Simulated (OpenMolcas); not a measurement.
**A workflow on NH3S (Thiohydroxylamine)**

We compute the energy (singlet NH3S, HF/ANO-S-MB), then the vertical excitations (singlet NH3S, CASSCF(4,4)/ANO-S-VDZP), then the vertical excitations (singlet NH3S, CASPT2(4,4)/ANO-S-VDZP), then the energy (triplet NH3S, CASPT2(4,4)/ANO-S-VDZP) of H3NS. 

The calculation is run with OpenMolcas 26.06.

## Step 1: The molecule

NH3S: 5 atoms, total charge 0, spin state singlet. SMILES: `NS`. The shape is that of a GFN2-xTB optimisation. This is one conformer, not always the lowest.

Bond lengths: N1–S2 1.719 Å, N1–H3 1.015 Å, N1–H4 1.015 Å, S2–H5 1.338 Å. Angles: N1–S2–H5 95.5°, S2–N1–H3 109.8°, S2–N1–H4 109.7°, H3–N1–H4 108.9°.

## Step 2: A single-point energy at HF/ANO-S-MB (run 1)

step1.input

```
* H3NS Hartree-Fock
&GATEWAY
Coord
5
bohr
N     -0.30757182    -0.95884704    -0.43784954
S      0.31798421     1.80349792     1.15335655
H      0.02842148    -2.45794787     0.70945988
H     -2.14670998    -0.99157709    -0.98116470
H      2.10787611     2.60487408    -0.44382108
Basis=ANO-S-MB
Group=NoSym
&SEWARD
&SCF
PrOrbitals=0
```

Command:

```bash
$ export MOLCAS_MEM=1860
$ pymolcas step1.input > step1.log
```

Standard output (excerpt; [...] marks lines left out):

```text
--- Start Module: gateway ---
[...]
--- Stop Module: gateway /rc=_RC_ALL_IS_WELL_ ---
--- Start Module: seward ---
[...]
      Basis functions           17
--- Stop Module: seward /rc=_RC_ALL_IS_WELL_ ---
--- Start Module: scf ---
[...]
       Convergence after   9 Iterations
[...]
::    Total SCF energy                               -453.5165536495
[...]
      Total spin, S                                     0.0000000000
[...]
      Total electronic charge=   26.000000
      Total            charge=   -0.000000
[...]
      Dipole Moment (debye):
      Origin of the operator (angstrom)=    0.0632    0.4685    0.3242
                   X= -5.4416E-01               Y= -6.3627E-01               Z=  1.5231E-01           Total=  8.5096E-01
      Quadrupole Moment (debye*angstrom):
[...]
--- Stop Module: scf /rc=_RC_ALL_IS_WELL_ ---
[...]
```

Run time: 1.7 s. Hardware: 1 thread of Arm Neoverse V1, shared host; peak memory 0.37 GiB.

## Step 3: The vertical excitations at CASSCF(4,4)/ANO-S-VDZP (RICD fitting, 3 states averaged) (run 2)

step2.inp

```
&GATEWAY
Coord
5
bohr
N     -0.30757182    -0.95884704    -0.43784954
S      0.31798421     1.80349792     1.15335655
H      0.02842148    -2.45794787     0.70945988
H     -2.14670998    -0.99157709    -0.98116470
H      2.10787611     2.60487408    -0.44382108
Basis = ANO-S-MB
Group = NoSym
&SEWARD
&RASSCF
FileOrb = $CurrDir/step1.ScfOrb
Spin = 1
Nactel = 4 0 0
Inactive = 11
Ras2 = 4
CIRoot = 3 3 1
OrbListing = Nothing
>>> COPY $Project.RunFile RUNFIL1
>>> COPY $Project.RasOrb INPORB
&GATEWAY
Coord
5
bohr
N     -0.30757182    -0.95884704    -0.43784954
S      0.31798421     1.80349792     1.15335655
H      0.02842148    -2.45794787     0.70945988
H     -2.14670998    -0.99157709    -0.98116470
H      2.10787611     2.60487408    -0.44382108
Basis = ANO-S-VDZP
Group = NoSym
RICD
&SEWARD
>>> COPY $Project.RunFile RUNFIL2
&EXPBAS
&RASSCF
FileOrb = $Project.ExpOrb
Spin = 1
Nactel = 4 0 0
Inactive = 11
Ras2 = 4
CIRoot = 3 3 1
OrbListing = Nothing
OrbAppear = Compact
```

Command:

```bash
$ export MOLCAS_MEM=1860
$ pymolcas step2.inp > step2.log
```

Standard output (excerpt; [...] marks lines left out):

```text
[...]
      Basis functions           17
[...]
      Number of active orbitals                  4
[...]
      Spin quantum number                      0.0
[...]
      Active orbitals                            4
[...]
      Number of CSFs                            20
[...]
      Number of root(s) required                 3
[...]
      Convergence after 15 iterations
[...]
      printout of CI-coefficients larger than  0.05 for root  1
      energy=    -453.518309
      conf/sym  1111     Coeff  Weight
             1  2200  -0.99823 0.99646
[...]
      Natural orbitals and occupation numbers for root  1
      sym 1:   1.996323   1.997889   0.004471   0.001317
      Natural orbitals and occupation numbers for root  2
      sym 1:   1.996190   1.001505   0.997803   0.004502
      Natural orbitals and occupation numbers for root  3
      sym 1:   1.069207   1.998964   0.930832   0.000998
      ************************************************************************************************************************
      *                                                    Final results                                                     *
[...]
::    RASSCF root number  1 Total energy:   -453.51830903
::    RASSCF root number  2 Total energy:   -453.23049381
::    RASSCF root number  3 Total energy:   -453.21352701
[...]
      Basis functions           47
[...]
      Convergence after 26 iterations
[...]
      Natural orbitals and occupation numbers for root  1
      sym 1:   1.981703   1.998959   0.001142   0.018197
      Natural orbitals and occupation numbers for root  2
      sym 1:   1.980811   0.999806   1.001287   0.018096
      Natural orbitals and occupation numbers for root  3
      sym 1:   0.887630   1.999578   1.112632   0.000160
      ************************************************************************************************************************
      *                                                    Final results                                                     *
[...]
::    RASSCF root number  1 Total energy:   -453.72968549
::    RASSCF root number  2 Total energy:   -453.51804585
::    RASSCF root number  3 Total energy:   -453.48105335
[...]
      Dipole Moment (debye):
      Origin of the operator (angstrom)=    0.0632    0.4685    0.3242
                   X= -7.2600E-01               Y= -2.5040E+00               Z= -1.2385E+00           Total=  2.8864E+00
      Quadrupole Moment (debye*angstrom):
[...]
```

Run time: 6.9 s. Hardware: 1 thread of Arm Neoverse V1, shared host; peak memory 0.37 GiB.

The roots found:

| excited state | energy (eV) |
| --- | --- |
| 1 | 5.759 |
| 2 | 6.766 |

Run 3 isn't shown in full; the table further down has it.

## Step 4: The triplet: a single-point energy at CASPT2(4,4)/ANO-S-VDZP (RICD fitting, ipea shift 0.25 Eh, pt2 variant SS) (run 4)

step4.input

```
&GATEWAY
  Coord
  5
  angstrom
  N       -0.162760      -0.507400      -0.231700
  S        0.168270       0.954370       0.610330
  H        0.015040      -1.300690       0.375430
  H       -1.135990      -0.524720      -0.519210
  H        1.115440       1.378440      -0.234860
  Basis
  ANO-S-VDZP
  Group
  NoSym
  RICD

&SEWARD

&RASSCF
  FileOrb
  $CurrDir/step2.RasOrb
  Spin
  3
  Nactel
  4 0 0
  Inactive
  11
  Ras2
  4
  OrbListing
  Nothing
  OrbAppear
  Compact

&CASPT2
  Imaginary
  0.2

&RASSI
  NrOfJobIphs
  1 all
  IphNames
  JOBMIX
  EJob
```

Command:

```bash
$ export MOLCAS_MEM=1860
$ pymolcas step4.input > step4.log
```

Standard output (excerpt; [...] marks lines left out):

```text
--- Start Module: gateway ---
[...]
--- Stop Module: gateway /rc=_RC_ALL_IS_WELL_ ---
[...]
      Basis functions           47
[...]
      Number of active orbitals                  4
[...]
      Spin quantum number                      1.0
[...]
      Active orbitals                            4
[...]
      Number of CSFs                            15
[...]
      Number of root(s) required                 1
[...]
      Convergence after 26 iterations
[...]
      printout of CI-coefficients larger than  0.05 for root  1
      energy=    -453.563349
      conf/sym  1111     Coeff  Weight
             1  2uu0  -0.99592 0.99185
            15  0uu2   0.08445 0.00713
      Natural orbitals and occupation numbers for root  1
      sym 1:   1.984212   1.000000   1.000072   0.015716
      ************************************************************************************************************************
      *                                                    Final results                                                     *
[...]
::    RASSCF root number  1 Total energy:   -453.56334868
[...]
      Total electronic charge=   26.000000
      Total            charge=   -0.000000
[...]
      Dipole Moment (debye):
      Origin of the operator (angstrom)=    0.0632    0.4685    0.3242
                   X= -1.7694E-01               Y=  1.7475E-01               Z=  3.8571E-01           Total=  4.5893E-01
      Quadrupole Moment (debye*angstrom):
[...]
--- Start Module: caspt2 ---
[...]
      E2 (Variational):          -0.2921330511
      Total energy:            -453.8554817281
[...]
      Reference weight:           0.89804
[...]
::    CASPT2 Root  1     Total energy:   -453.85548173
[...]
--- Stop Module: caspt2 /rc=_RC_ALL_IS_WELL_ ---
--- Start Module: rassi ---
[...]
 ###    WARNING: EJOB used when HEFF is available, possible                  ###
 ###    extra interaction between states is ignored!                         ###
 ###############################################################################
[...]
::    RASSI State    1     Total energy:    -453.85548172808478
[...]
  SPIN-FREE ENERGIES:
  (Shifted by EMIN (a.u.) =       -453.8554817281)
 SF State       Relative EMIN(au)   Rel lowest level(eV)    D:o, cm**(-1)
     1             0.0000000000        0.0000000000              0.0000
[...]
--- Stop Module: rassi /rc=_RC_ALL_IS_WELL_ ---
[...]
```

It took 3.6 s on 1 thread of Arm Neoverse V1, shared host; peak memory 0.083 GiB.

## Step 5: All runs side by side

| run | level | integral approximation | task | partner | energy (Eh) | dipole moment (D) of the reference | wall time |
| --- | --- | --- | --- | --- | --- | --- | --- |
| 1 | HF/ANO-S-MB | none | energy | base | -453.516554 | 0.85 | 1.7 s |
| 2 | CASSCF(4,4)/ANO-S-VDZP (RICD fitting, 3 states averaged) | RICD | excited | base | -453.729685 | 0.89 | 6.9 s |
| 3 | CASPT2(4,4)/ANO-S-VDZP (RICD fitting, ipea shift 0.25 Eh, pt2 variant MS, 3 states averaged) | RICD | excited | base | -454.030519 | 0.89 | 3.6 s |
| 4 | CASPT2(4,4)/ANO-S-VDZP (RICD fitting, ipea shift 0.25 Eh, pt2 variant SS) | RICD | energy | triplet | -453.855482 | 0.46 | 3.6 s |

## Step 6: Outcome

```
                               quantity          value
                  triplet: total energy  -453.85548 Eh
triplet: dipole moment (CASSCF density)         0.46 D
```

What this shows: In run 1 the basis is minimal, so the values are rough. All runs together took 16 s, the longest 6.9 s.
